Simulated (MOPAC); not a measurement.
# C4H10S2 (SMILES SCCCCS): AM1, part 2 of 2

MOPAC 23.2.5.

**3. The doublet cation: the energy at AM1**

Input file job.mop:

```
AM1 DISP UHF CHARGE=1 1SCF THREADS=1 AUX(PRECISION=6)
C4H10S2, AM1

S     -1.219938 1    -2.952864 1     0.419040 1
C     -0.286026 1    -1.494584 1     0.770853 1
C      0.112072 1    -0.732099 1    -0.466261 1
C      0.970394 1     0.475273 1    -0.143813 1
C      0.176733 1     1.652801 1     0.362046 1
S     -0.937177 1     2.361865 1    -0.815875 1
H     -2.234185 1    -2.415101 1    -0.235706 1
H     -0.855235 1    -0.832163 1     1.467317 1
H      0.619920 1    -1.867742 1     1.312775 1
H     -0.806374 1    -0.389689 1    -1.017483 1
H      0.683434 1    -1.412947 1    -1.152352 1
H      1.735016 1     0.194851 1     0.630508 1
H      1.533464 1     0.777142 1    -1.067513 1
H      0.876988 1     2.439414 1     0.736291 1
H     -0.483932 1     1.345938 1     1.212547 1
H     -0.080487 1     2.678176 1    -1.770620 1
```

The run is started by

```
mopac job.mop
```

job.out:

```text
MOPAC v23.2.5
AM1 CALCULATION RESULTS

 *  AM1        - The AM1 Hamiltonian to be used
 *  UHF        - UNRESTRICTED HARTREE-FOCK CALCULATION
 *
 *
 *
 *                 CHARGE ON SYSTEM = +1
 *
 *
 *
 *  1SCF       - DO 1 SCF AND THEN STOP
 *  THREADS=1  - MULTI-THREADING NOT USED
 *  AUX        - OUTPUT AUXILIARY INFORMATION
 *  DISP       - PRINT DISPERSION AND HYDROGEN BOND ENERGIES
AM1 DISP UHF CHARGE=1 1SCF THREADS=1 AUX(PRECISION=6)
 C4H10S2, AM1

   ATOM   CHEMICAL          X               Y               Z
  NUMBER   SYMBOL      (ANGSTROMS)     (ANGSTROMS)     (ANGSTROMS)

     1       S         -1.21993800  *  -2.95286400  *   0.41904000  *
     2       C         -0.28602600  *  -1.49458400  *   0.77085300  *
     3       C          0.11207200  *  -0.73209900  *  -0.46626100  *
     4       C          0.97039400  *   0.47527300  *  -0.14381300  *
     5       C          0.17673300  *   1.65280100  *   0.36204600  *
     6       S         -0.93717700  *   2.36186500  *  -0.81587500  *
     7       H         -2.23418500  *  -2.41510100  *  -0.23570600  *
     8       H         -0.85523500  *  -0.83216300  *   1.46731700  *
     9       H          0.61992000  *  -1.86774200  *   1.31277500  *
    10       H         -0.80637400  *  -0.38968900  *  -1.01748300  *
    11       H          0.68343400  *  -1.41294700  *  -1.15235200  *
    12       H          1.73501600  *   0.19485100  *   0.63050800  *
    13       H          1.53346400  *   0.77714200  *  -1.06751300  *
    14       H          0.87698800  *   2.43941400  *   0.73629100  *
    15       H         -0.48393200  *   1.34593800  *   1.21254700  *
    16       H         -0.08048700  *   2.67817600  *  -1.77062000  *

          CARTESIAN COORDINATES

    NO.       ATOM           X           Y           Z

     1         S         -1.2199     -2.9529      0.4190
     2         C         -0.2860     -1.4946      0.7709
     3         C          0.1121     -0.7321     -0.4663
     4         C          0.9704      0.4753     -0.1438
     5         C          0.1767      1.6528      0.3620
     6         S         -0.9372      2.3619     -0.8159
     7         H         -2.2342     -2.4151     -0.2357
     8         H         -0.8552     -0.8322      1.4673
     9         H          0.6199     -1.8677      1.3128
    10         H         -0.8064     -0.3897     -1.0175
    11         H          0.6834     -1.4129     -1.1524
    12         H          1.7350      0.1949      0.6305
    13         H          1.5335      0.7771     -1.0675
    14         H          0.8770      2.4394      0.7363
    15         H         -0.4839      1.3459      1.2125
    16         H         -0.0805      2.6782     -1.7706

           Empirical Formula: C4 H10 S2  =    16 atoms

      MOLECULAR POINT GROUP   :   C1

          UHF CALCULATION, NO. OF ALPHA ELECTRONS =   19
                           NO. OF BETA  ELECTRONS =   18

 -------------------------------------------------------------------------------
 AM1 DISP UHF CHARGE=1 1SCF THREADS=1 AUX(PRECISION=6)
 C4H10S2, AM1

     1SCF WAS SPECIFIED, SO BFGS WAS NOT USED
     SCF FIELD WAS ACHIEVED

                              AM1 CALCULATION

          FINAL HEAT OF FORMATION =        182.95312 KCAL/MOL =     765.47583 KJ/MOL

          TOTAL ENERGY            =     -23769.71778 KCAL/MOL = ELECTRONIC ENERGY + CORE-CORE REPULSION
          ENERGY OF ATOMS         =      23952.67090 KCAL/MOL
                              SUM =        182.95312 KCAL/MOL
          DISPERSION ENERGY       =          0.00000 KCAL/MOL
                              SUM =        182.95312 KCAL/MOL = FINAL HEAT OF FORMATION

          TOTAL ENERGY            =      -1030.75252 EV
          ELECTRONIC ENERGY       =      -4292.11519 EV
          CORE-CORE REPULSION     =       3261.36267 EV
          COSMO AREA              =        161.96 SQUARE ANGSTROMS
          COSMO VOLUME            =        159.38 CUBIC ANGSTROMS

          IONIZATION POTENTIAL    =         11.938219 EV
          ALPHA SOMO LUMO (EV)    =        -11.941 -6.081
          BETA  SOMO LUMO (EV)    =        -11.938 -8.379
          NO. OF ALPHA ELECTRONS  =         19
          NO. OF BETA  ELECTRONS  =         18
          MOLECULAR WEIGHT        =        122.2430         POINT GROUP:  C1

          MOLECULAR DIMENSIONS (Angstroms)

            Atom       Atom       Distance
            H    16    S     1     6.14830
            H    12    H     7     3.92154
            H    15    H    11     3.52086

          SCF CALCULATIONS        =          1

          WALL-CLOCK TIME         =      0.051 SECONDS
          COMPUTATION TIME        =      0.046 SECONDS

   ATOM   CHEMICAL          X               Y               Z
  NUMBER   SYMBOL      (ANGSTROMS)     (ANGSTROMS)     (ANGSTROMS)

     1       S         -1.21993800  *  -2.95286400  *   0.41904000  *
     2       C         -0.28602600  *  -1.49458400  *   0.77085300  *
     3       C          0.11207200  *  -0.73209900  *  -0.46626100  *
     4       C          0.97039400  *   0.47527300  *  -0.14381300  *
     5       C          0.17673300  *   1.65280100  *   0.36204600  *
     6       S         -0.93717700  *   2.36186500  *  -0.81587500  *
     7       H         -2.23418500  *  -2.41510100  *  -0.23570600  *
     8       H         -0.85523500  *  -0.83216300  *   1.46731700  *
     9       H          0.61992000  *  -1.86774200  *   1.31277500  *
    10       H         -0.80637400  *  -0.38968900  *  -1.01748300  *
    11       H          0.68343400  *  -1.41294700  *  -1.15235200  *
    12       H          1.73501600  *   0.19485100  *   0.63050800  *
    13       H          1.53346400  *   0.77714200  *  -1.06751300  *
    14       H          0.87698800  *   2.43941400  *   0.73629100  *
    15       H         -0.48393200  *   1.34593800  *   1.21254700  *
    16       H         -0.08048700  *   2.67817600  *  -1.77062000  *

                             CARTESIAN COORDINATES

   1    S       -1.219938000    -2.952864000     0.419040000
   2    C       -0.286026000    -1.494584000     0.770853000
   3    C        0.112072000    -0.732099000    -0.466261000
   4    C        0.970394000     0.475273000    -0.143813000
   5    C        0.176733000     1.652801000     0.362046000
   6    S       -0.937177000     2.361865000    -0.815875000
   7    H       -2.234185000    -2.415101000    -0.235706000
   8    H       -0.855235000    -0.832163000     1.467317000
   9    H        0.619920000    -1.867742000     1.312775000
  10    H       -0.806374000    -0.389689000    -1.017483000
  11    H        0.683434000    -1.412947000    -1.152352000
  12    H        1.735016000     0.194851000     0.630508000
  13    H        1.533464000     0.777142000    -1.067513000
  14    H        0.876988000     2.439414000     0.736291000
  15    H       -0.483932000     1.345938000     1.212547000
  16    H       -0.080487000     2.678176000    -1.770620000

           Empirical Formula: C4 H10 S2  =    16 atoms

      MOLECULAR POINT GROUP   :   C1

          ALPHA EIGENVALUES
 -41.46839 -35.91669 -30.55845 -26.22611 -25.87775 -22.43011 -21.67743 -20.76379
 -20.23097 -19.39264 -18.62270 -18.27849 -17.76866 -17.36163 -16.54459 -16.40599
 -15.57503 -14.31565 -11.94121  -6.08113  -5.14154  -2.23334  -1.83886  -1.62741
  -1.18117  -0.99931  -0.49302  -0.30687   0.00487   0.47747   0.54109   0.71390
   1.08313   1.26058

           BETA EIGENVALUES
 -41.43714 -35.87817 -30.45680 -26.15609 -24.50432 -22.12005 -21.42390 -20.51511
 -19.72383 -18.91241 -18.24273 -17.81622 -17.25270 -16.50261 -16.34359 -15.59883
 -14.31511 -11.93822  -8.37922  -5.38939  -4.67401  -2.23254  -1.82689  -1.62870
  -1.18063  -1.02403  -0.48713  -0.30081   0.01303   0.47907   0.54306   0.71629
   1.08481   1.26087

              NET ATOMIC CHARGES AND DIPOLE CONTRIBUTIONS

  ATOM NO.   TYPE          CHARGE      No. of ELECS.   s-Pop       p-Pop
    1          S           0.896280        5.1037     1.87036     3.23336
    2          C          -0.428247        4.4282     1.26066     3.16759
    3          C          -0.169473        4.1695     1.22319     2.94628
    4          C          -0.156022        4.1560     1.21977     2.93625
    5          C          -0.277590        4.2776     1.23107     3.04652
    6          S          -0.002037        6.0020     1.87258     4.12945
    7          H           0.002502        0.9975     0.99750
    8          H           0.192114        0.8079     0.80789
    9          H           0.181222        0.8188     0.81878
   10          H           0.127176        0.8728     0.87282
   11          H           0.109173        0.8908     0.89083
   12          H           0.105532        0.8945     0.89447
   13          H           0.123270        0.8767     0.87673
   14          H           0.137070        0.8629     0.86293
   15          H           0.111534        0.8885     0.88847
   16          H           0.047493        0.9525     0.95251
 DIPOLE           X         Y         Z       TOTAL
 POINT-CHG.    -1.813   -10.759     2.166    11.124
 HYBRID         1.054     0.982    -0.241     1.461
 SUM           -0.759    -9.777     1.924     9.993

          ATOMIC ORBITAL ELECTRON POPULATIONS

     Atom    s        px        py        pz
    1  S   1.87036   1.03467   1.13010   1.06860
    2  C   1.26066   1.07106   1.01163   1.08489
    3  C   1.22319   1.04926   0.98902   0.90800
    4  C   1.21977   0.97262   0.91615   1.04748
    5  C   1.23107   1.02696   1.00391   1.01565
    6  S   1.87258   1.14143   1.78890   1.19912
    7  H   0.99750
    8  H   0.80789
    9  H   0.81878
   10  H   0.87282
   11  H   0.89083
   12  H   0.89447
   13  H   0.87673
   14  H   0.86293
   15  H   0.88847
   16  H   0.95251

                    (SZ)    =    0.500000
                    (S**2)  =    0.779705

          ATOMIC ORBITAL SPIN POPULATIONS

    Atom   Total    s     px     py     pz
         Atomic
    1  S  1.1499  0.020  0.309  0.113  0.708
    2  C -0.1258 -0.011 -0.035 -0.071 -0.008
    3  C  0.0393  0.005  0.005  0.013  0.016
    4  C -0.0046 -0.001 -0.001 -0.002 -0.001
    5  C  0.0009  0.000  0.000  0.001  0.000
    6  S  0.0003  0.000 -0.000  0.000 -0.000
    7  H -0.1031 -0.103
    8  H  0.0395  0.039
    9  H  0.0059  0.006
   10  H -0.0026 -0.003
   11  H -0.0022 -0.002
   12  H  0.0005  0.000
   13  H  0.0018  0.002
   14  H  0.0003  0.000
   15  H  0.0001  0.000
   16  H -0.0000 -0.000

 *                    *
 * JOB ENDED NORMALLY *
 *                    *

 TOTAL JOB TIME:             0.06 SECONDS

 == MOPAC DONE ==
```

Run time: 0.08 s. Hardware: 1 thread of Arm Neoverse N1, shared host.

**4. What came out**

This closing draws on all 2 parts.

Level: AM1.

| quantity | value |
| --- | --- |
| run 2, AM1: heat of formation | -17.2 kcal/mol |
| run 2, AM1: lowest harmonic wavenumber | 38 cm⁻¹ |
| run 2, AM1: highest harmonic wavenumber | 3104 cm⁻¹ |
| run 2, AM1: zero-point energy | 337.0 kJ/mol |
| doublet cation: total energy | -37.87946 Eh |
| doublet cation: HOMO energy (over α and β) | -11.94 eV |
| doublet cation: LUMO energy (over α and β) | -8.38 eV |
| doublet cation: heat of formation | 183.0 kcal/mol |
| doublet cation: ⟨S²⟩ | 0.780 |
| vertical ionisation energy (to the doublet cation) | 8.680 eV |

The vertical ionisation energy comes to 8.68 eV (838 kJ/mol). All 42 modes (run 2, AM1) are real, so the shape is a minimum at this level.
